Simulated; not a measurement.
Results of PBE (PAW) for fcc Au.

A relaxed, unreconstructed slab of the (310) face has 20 atoms, two equal faces of 27.339 Å² each and an energy of -262983.4387 eV. A bulk cell of 10 atoms with the same orientation and in-plane k mesh has -131493.2865 eV. Energies are extrapolated to zero smearing.

Numerical settings: plane-wave cutoff 500 eV, 14×8×1 k mesh (along the axes of the cell as run), Fermi–Dirac smearing 0.1 eV, scalar-relativistic PAW data made under PBE.

Worked out: γ = (E_slab − N E_bulk per atom)/2A = [-262983.4387 − 20 × (-131493.2865/10)]/(2 × 27.339) = 0.0573 eV/Å². With 16.022 J/m² per eV/Å² this is 0.92 J/m², or 1.57 eV per surface cell and face.

The program is a quantum-chemistry and plane-wave code.
